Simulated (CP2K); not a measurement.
# HNO (SMILES N=O): a chain of runs

Aim: energy and forces (HF/DZVP-MOLOPT-PBE0-GTH), then energy and gradient (HF/DZVP-MOLOPT-PBE0-GTH), then energy and gradient (HF/DZVP-MOLOPT-PBE0-GTH), then energy and forces (HF/DZVP-MOLOPT-PBE0-GTH) of HNO. The setting varied is the admm basis. 

The calculation is run with CP2K 2026.2.

### 1 The structure to begin with

The species is HNO (3 atoms), meant as a singlet with charge 0. As SMILES, `N=O`. The coordinates come from a GFN2-xTB relaxation.

Bond lengths: N1–O2 1.201 Å, N1–H3 1.062 Å. Angles: O2–N1–H3 112.4°.

### 2 Energy and forces at HF/DZVP-MOLOPT-PBE0-GTH (core potential, admm exchange PBEX, admm type ADMM2) (run 1)

Input file job.inp:

```
&GLOBAL
  PROJECT job
  RUN_TYPE ENERGY_FORCE
  PRINT_LEVEL MEDIUM
&END GLOBAL
&FORCE_EVAL
  METHOD Quickstep
  &DFT
    BASIS_SET_FILE_NAME BASIS_MOLOPT_UZH
    BASIS_SET_FILE_NAME BASIS_ADMM_UZH
    POTENTIAL_FILE_NAME POTENTIAL_UZH
    &QS
      METHOD GPW
      EPS_DEFAULT 1.0E-10
    &END QS
    &MGRID
      CUTOFF 400
      REL_CUTOFF 50
      NGRIDS 4
    &END MGRID
    # no periodic images
    &POISSON
      PERIODIC NONE
      POISSON_SOLVER WAVELET
    &END POISSON
    &SCF
      SCF_GUESS ATOMIC
      EPS_SCF 1.0E-06
      MAX_SCF 100
      ADDED_MOS 3
      &DIAGONALIZATION
        ALGORITHM STANDARD
      &END DIAGONALIZATION
      &MIXING
        METHOD DIRECT_P_MIXING
        ALPHA 0.4
      &END MIXING
    &END SCF
    # exchange and correlation
    &XC
      &XC_FUNCTIONAL NONE
      &END XC_FUNCTIONAL
      &HF
        FRACTION 1
        &SCREENING
          EPS_SCHWARZ 1.0E-09
        &END SCREENING
        &MEMORY
          MAX_MEMORY 1750
        &END MEMORY
      &END HF
    &END XC
    &AUXILIARY_DENSITY_MATRIX_METHOD
      ADMM_TYPE ADMM2
      EXCH_CORRECTION_FUNC PBEX
    &END AUXILIARY_DENSITY_MATRIX_METHOD
    # extra output
    &PRINT
      &MOMENTS
        PERIODIC F
        REFERENCE COM
        MAX_MOMENT 1
      &END MOMENTS
      &MO ON
        ENERGIES T
        OCCUPATION_NUMBERS T
        NDIGITS 6
        &EACH
          QS_SCF 0
        &END EACH
        ADD_LAST NUMERIC
      &END MO
      &HIRSHFELD OFF
      &END HIRSHFELD
    &END PRINT
  &END DFT
  # atoms, cell and kinds
  &SUBSYS
    # box in angstrom
    &CELL
      ABC 8.3 8.3 8.3
      PERIODIC NONE
    &END CELL
    &COORD
      N     -0.275940     0.297220    -0.114780
      O      0.768580     0.418030     0.466150
      H     -0.492640    -0.715240    -0.351380
    &END COORD
    &TOPOLOGY
      &CENTER_COORDINATES
      &END CENTER_COORDINATES
    &END TOPOLOGY
    &KIND N
      BASIS_SET ORB DZVP-MOLOPT-PBE0-GTH-q5
      BASIS_SET AUX_FIT admm-dz-q5
      POTENTIAL GTH-PBE0-q5
    &END KIND
    &KIND O
      BASIS_SET ORB DZVP-MOLOPT-PBE0-GTH-q6
      BASIS_SET AUX_FIT admm-dz-q6
      POTENTIAL GTH-PBE0-q6
    &END KIND
    &KIND H
      BASIS_SET ORB DZVP-MOLOPT-PBE0-GTH-q1
      BASIS_SET AUX_FIT admm-dz-q1
      POTENTIAL GTH-PBE0-q1
    &END KIND
  &END SUBSYS
  &PRINT
    &FORCES ON
    &END FORCES
  &END PRINT
&END FORCE_EVAL
```

On the command line:

```bash
OMP_NUM_THREADS=2 cp2k.psmp -i job.inp > job.out 2>&1
```

What it wrote:

```text
CP2K| version string:                                       CP2K version 2026.2
[...]
 GLOBAL| Method name                                                        CP2K
[...]
 GLOBAL| Run type                                                   ENERGY_FORCE
[...]
 DFT| Spin restricted Kohn-Sham (RKS) calculation                            RKS
 DFT| Multiplicity                                                             1
[...]
 DFT| Charge                                                                   0
[...]
 QS| Method:                                                                 GPW
[...]
 QS| Density cutoff [a.u.]:                                                200.0
[...]
 QS| Relative density cutoff [a.u.]:                                        25.0
[...]
                             - Atoms:                                          3
[...]
                             - Spherical basis functions:                     31
[...]
 Number of electrons:                                                         12
[...]
     1 P_Mix/Diag. 0.40E+00    2.3     1.07987802       -24.7833899574 -2.48E+01
[...]
    22 DIIS/Diag.  0.68E-06    1.0     0.00000100       -25.8221772602 -2.18E-12
  *** SCF run converged in    22 steps ***
[...]
  Overlap energy of the core charge distribution:               0.00000004061013
  Self energy of the core charge distribution:                -67.39812499429787
  Core Hamiltonian energy:                                     18.84868871770132
  Hartree energy:                                              28.28531885256990
  Exchange-correlation energy:                                 -0.39075988458480
  Hartree-Fock Exchange energy:                                -5.16729999221160
  Total energy:                                               -25.82217726021292
[...]
                     Mulliken Population Analysis
 #  Atom  Element  Kind  Atomic population                           Net charge
       1     N        1          4.897278                              0.102722
       2     O        2          6.196429                             -0.196429
       3     H        3          0.906293                              0.093707
 # Total charge                             12.000000                  0.000000
[...]
  Dipole moment [Debye]
    X= -0.9787288E+00 Y= -0.1772248E+01 Z= -0.7393009E+00  Total=      2.1553045
 ENERGY| Total FORCE_EVAL ( QS ) energy [hartree]            -25.822177260214353
 FORCES| Atomic forces [hartree/bohr]
 FORCES|   Atom     x               y               z               |f|
 FORCES|      1 -3.03614224E-02 -3.34725906E-03 -1.66524762E-02   3.47897266E-02
 FORCES|      2  1.85858673E-02 -4.89168194E-03  9.16951300E-03   2.12942007E-02
 FORCES|      3  1.29855460E-02  1.07037289E-02  8.29827970E-03   1.87631464E-02
 FORCES| Sum     1.20999091E-03  2.46478790E-03  8.15316537E-04
 FORCES| Total atomic force                                       2.86426229E-03
[...]
```

Run time: 26 s. Hardware: 2 threads of AMD EPYC 7B13 (Zen 3), shared host; peak memory 0.74 GiB.

### 3 Energy and gradient at HF/DZVP-MOLOPT-PBE0-GTH (core potential, admm exchange PBEX, admm type ADMM2) (run 2)

Input file calc.inp:

```
&GLOBAL
   PROJECT_NAME calc
   RUN_TYPE ENERGY_FORCE
   PRINT_LEVEL MEDIUM
&END GLOBAL

&FORCE_EVAL
   METHOD QS
   &DFT
      BASIS_SET_FILE_NAME BASIS_MOLOPT_UZH
      BASIS_SET_FILE_NAME BASIS_ADMM_UZH
      POTENTIAL_FILE_NAME POTENTIAL_UZH
      ! Quickstep
      &QS
         METHOD GPW
         EPS_DEFAULT 1.0E-10
      &END QS
      ! real-space grids
      &MGRID
         CUTOFF 400
         REL_CUTOFF 50
         NGRIDS 4
      &END MGRID
      ! isolated system
      &POISSON
         PERIODIC NONE
         POISSON_SOLVER WAVELET
      &END POISSON
      &SCF
         SCF_GUESS ATOMIC
         EPS_SCF 1.0E-06
         MAX_SCF 100
         ADDED_MOS 3
         &DIAGONALIZATION
            ALGORITHM STANDARD
         &END DIAGONALIZATION
         &MIXING
            METHOD DIRECT_P_MIXING
            ALPHA 0.4
         &END MIXING
      &END SCF
      ! functional
      &XC
         &XC_FUNCTIONAL NONE
         &END XC_FUNCTIONAL
         ! exact exchange
         &HF
            FRACTION 1
            &SCREENING
               EPS_SCHWARZ 1.0E-09
            &END SCREENING
            &MEMORY
               MAX_MEMORY 1750
            &END MEMORY
         &END HF
      &END XC
      &AUXILIARY_DENSITY_MATRIX_METHOD
         ADMM_TYPE ADMM2
         EXCH_CORRECTION_FUNC PBEX
      &END AUXILIARY_DENSITY_MATRIX_METHOD
      ! extra output
      &PRINT
         &MOMENTS
            PERIODIC F
            REFERENCE COM
            MAX_MOMENT 1
         &END MOMENTS
         &MO ON
            ENERGIES T
            OCCUPATION_NUMBERS T
            NDIGITS 6
            &EACH
               QS_SCF 0
            &END EACH
            ADD_LAST NUMERIC
         &END MO
         &HIRSHFELD OFF
         &END HIRSHFELD
      &END PRINT
   &END DFT
   ! structure
   &SUBSYS
      ! vacuum box
      &CELL
         ABC 8.3 8.3 8.3
         PERIODIC NONE
      &END CELL
      &COORD
         N     -0.275940     0.297220    -0.114780
         O      0.768580     0.418030     0.466150
         H     -0.492640    -0.715240    -0.351380
      &END COORD
      &TOPOLOGY
         &CENTER_COORDINATES
         &END CENTER_COORDINATES
      &END TOPOLOGY
      &KIND N
         BASIS_SET ORB DZVP-MOLOPT-PBE0-GTH-q5
         BASIS_SET AUX_FIT admm-dzp-q5
         POTENTIAL GTH-PBE0-q5
      &END KIND
      &KIND O
         BASIS_SET ORB DZVP-MOLOPT-PBE0-GTH-q6
         BASIS_SET AUX_FIT admm-dzp-q6
         POTENTIAL GTH-PBE0-q6
      &END KIND
      &KIND H
         BASIS_SET ORB DZVP-MOLOPT-PBE0-GTH-q1
         BASIS_SET AUX_FIT admm-dzp-q1
         POTENTIAL GTH-PBE0-q1
      &END KIND
   &END SUBSYS
   &PRINT
      &FORCES ON
      &END FORCES
   &END PRINT
&END FORCE_EVAL
```

On the command line:

```bash
OMP_NUM_THREADS=2 cp2k.psmp calc.inp > calc.out
```

What it wrote:

```text
CP2K| version string:                                       CP2K version 2026.2
[...]
 GLOBAL| Method name                                                        CP2K
[...]
 GLOBAL| Run type                                                   ENERGY_FORCE
[...]
 DFT| Spin restricted Kohn-Sham (RKS) calculation                            RKS
 DFT| Multiplicity                                                             1
[...]
 DFT| Charge                                                                   0
[...]
 QS| Method:                                                                 GPW
[...]
 QS| Density cutoff [a.u.]:                                                200.0
[...]
 QS| Relative density cutoff [a.u.]:                                        25.0
[...]
                             - Atoms:                                          3
[...]
                             - Spherical basis functions:                     31
[...]
 Number of electrons:                                                         12
[...]
     1 P_Mix/Diag. 0.40E+00    1.9     1.08850147       -24.7800966114 -2.48E+01
[...]
    22 DIIS/Diag.  0.40E-06    0.9     0.00000081       -25.8428795028 -2.50E-12
  *** SCF run converged in    22 steps ***
[...]
  Overlap energy of the core charge distribution:               0.00000004061013
  Self energy of the core charge distribution:                -67.39812499429787
  Core Hamiltonian energy:                                     18.85177088883811
  Hartree energy:                                              28.29189760524735
  Exchange-correlation energy:                                 -0.37287414837931
  Hartree-Fock Exchange energy:                                -5.21554889478854
  Total energy:                                               -25.84287950277014
[...]
                     Mulliken Population Analysis
 #  Atom  Element  Kind  Atomic population                           Net charge
       1     N        1          4.919329                              0.080671
       2     O        2          6.187975                             -0.187975
       3     H        3          0.892697                              0.107303
 # Total charge                             12.000000                 -0.000000
[...]
  Dipole moment [Debye]
    X= -0.9312158E+00 Y= -0.1779228E+01 Z= -0.7143524E+00  Total=      2.1314587
 ENERGY| Total FORCE_EVAL ( QS ) energy [hartree]            -25.842879502770437
 FORCES| Atomic forces [hartree/bohr]
 FORCES|   Atom     x               y               z               |f|
 FORCES|      1 -2.07303070E-02  2.19013488E-03 -1.07802672E-02   2.34682014E-02
 FORCES|      2  8.14288161E-03 -7.51818609E-03  3.18322522E-03   1.15309395E-02
 FORCES|      3  1.38270838E-02  7.80328825E-03  8.41264484E-03   1.79680869E-02
 FORCES| Sum     1.23965845E-03  2.47523704E-03  8.15602845E-04
 FORCES| Total atomic force                                       2.88595903E-03
[...]
```

It took 25 s on 2 threads of AMD EPYC 7B13 (Zen 3), shared host; peak memory 0.74 GiB.

### 4 Energy and forces at HF/DZVP-MOLOPT-PBE0-GTH (core potential, admm exchange PBEX, admm type ADMM2) (run 3)

Input file mol.inp:

```
&GLOBAL
   PROJECT mol
   RUN_TYPE ENERGY_FORCE
   PRINT_LEVEL MEDIUM
&END GLOBAL

&FORCE_EVAL
   METHOD QS
   &DFT
      BASIS_SET_FILE_NAME BASIS_MOLOPT_UZH
      BASIS_SET_FILE_NAME BASIS_ADMM_UZH
      POTENTIAL_FILE_NAME POTENTIAL_UZH
      &QS
         METHOD GPW
         EPS_DEFAULT 1.0E-10
      &END QS
      &MGRID
         CUTOFF 400
         REL_CUTOFF 50
         NGRIDS 4
      &END MGRID
      &POISSON
         PERIODIC NONE
         POISSON_SOLVER WAVELET
      &END POISSON
      &SCF
         SCF_GUESS ATOMIC
         EPS_SCF 1.0E-06
         MAX_SCF 100
         ADDED_MOS 3
         &DIAGONALIZATION
            ALGORITHM STANDARD
         &END DIAGONALIZATION
         &MIXING
            METHOD DIRECT_P_MIXING
            ALPHA 0.4
         &END MIXING
      &END SCF
      &XC
         &XC_FUNCTIONAL NONE
         &END XC_FUNCTIONAL
         &HF
            FRACTION 1
            &SCREENING
               EPS_SCHWARZ 1.0E-09
            &END SCREENING
            &MEMORY
               MAX_MEMORY 1750
            &END MEMORY
         &END HF
      &END XC
      &AUXILIARY_DENSITY_MATRIX_METHOD
         ADMM_TYPE ADMM2
         EXCH_CORRECTION_FUNC PBEX
      &END AUXILIARY_DENSITY_MATRIX_METHOD
      &PRINT
         &MOMENTS
            PERIODIC F
            REFERENCE COM
            MAX_MOMENT 1
         &END MOMENTS
         &MO ON
            ENERGIES T
            OCCUPATION_NUMBERS T
            NDIGITS 6
            &EACH
               QS_SCF 0
            &END EACH
            ADD_LAST NUMERIC
         &END MO
         &HIRSHFELD OFF
         &END HIRSHFELD
      &END PRINT
   &END DFT
   &SUBSYS
      &CELL
         ABC 8.3 8.3 8.3
         PERIODIC NONE
      &END CELL
      &COORD
         N     -0.275940     0.297220    -0.114780
         O      0.768580     0.418030     0.466150
         H     -0.492640    -0.715240    -0.351380
      &END COORD
      &TOPOLOGY
         &CENTER_COORDINATES
         &END CENTER_COORDINATES
      &END TOPOLOGY
      &KIND N
         BASIS_SET ORB DZVP-MOLOPT-PBE0-GTH-q5
         BASIS_SET AUX_FIT admm-tzp-q5
         POTENTIAL GTH-PBE0-q5
      &END KIND
      &KIND O
         BASIS_SET ORB DZVP-MOLOPT-PBE0-GTH-q6
         BASIS_SET AUX_FIT admm-tzp-q6
         POTENTIAL GTH-PBE0-q6
      &END KIND
      &KIND H
         BASIS_SET ORB DZVP-MOLOPT-PBE0-GTH-q1
         BASIS_SET AUX_FIT admm-tzp-q1
         POTENTIAL GTH-PBE0-q1
      &END KIND
   &END SUBSYS
   &PRINT
      &FORCES ON
      &END FORCES
   &END PRINT
&END FORCE_EVAL
```

On the command line:

```bash
OMP_NUM_THREADS=2 cp2k.psmp mol.inp > mol.out
```

What it wrote:

```text
CP2K| version string:                                       CP2K version 2026.2
[...]
 GLOBAL| Method name                                                        CP2K
[...]
 GLOBAL| Run type                                                   ENERGY_FORCE
[...]
 DFT| Spin restricted Kohn-Sham (RKS) calculation                            RKS
 DFT| Multiplicity                                                             1
[...]
 DFT| Charge                                                                   0
[...]
 QS| Method:                                                                 GPW
[...]
 QS| Density cutoff [a.u.]:                                                200.0
[...]
 QS| Relative density cutoff [a.u.]:                                        25.0
[...]
                             - Atoms:                                          3
[...]
                             - Spherical basis functions:                     31
[...]
 Number of electrons:                                                         12
[...]
     1 P_Mix/Diag. 0.40E+00    2.4     1.06384199       -24.8108453001 -2.48E+01
[...]
    24 DIIS/Diag.  0.24E-06    1.0     0.00000092       -25.8637707751 -8.24E-13
  *** SCF run converged in    24 steps ***
[...]
  Overlap energy of the core charge distribution:               0.00000004061013
  Self energy of the core charge distribution:                -67.39812499429787
  Core Hamiltonian energy:                                     19.00088619299837
  Hartree energy:                                              28.16897300559434
  Exchange-correlation energy:                                 -0.12094433666413
  Hartree-Fock Exchange energy:                                -5.51456068335400
  Total energy:                                               -25.86377077511316
[...]
                     Mulliken Population Analysis
 #  Atom  Element  Kind  Atomic population                           Net charge
       1     N        1          4.880298                              0.119702
       2     O        2          6.182834                             -0.182834
       3     H        3          0.936868                              0.063132
 # Total charge                             12.000000                 -0.000000
[...]
  Dipole moment [Debye]
    X= -0.9048624E+00 Y= -0.1764797E+01 Z= -0.6983635E+00  Total=      2.1026161
 ENERGY| Total FORCE_EVAL ( QS ) energy [hartree]            -25.863770775113334
 FORCES| Atomic forces [hartree/bohr]
 FORCES|   Atom     x               y               z               |f|
 FORCES|      1  1.70599206E-02 -1.62203474E-03  9.30926079E-03   1.95021594E-02
 FORCES|      2 -3.06696187E-02 -1.17669489E-02 -1.83855698E-02   3.76445982E-02
 FORCES|      3  1.47077158E-02  1.52612192E-02  9.76484745E-03   2.33361086E-02
 FORCES| Sum     1.09801770E-03  1.87223559E-03  6.88538484E-04
 FORCES| Total atomic force                                       2.27705824E-03
[...]
```

Run time: 30 s. Hardware: 2 threads of AMD EPYC 7B13 (Zen 3), shared host; peak memory 0.75 GiB.

(Part 1 of 2 ends here.)
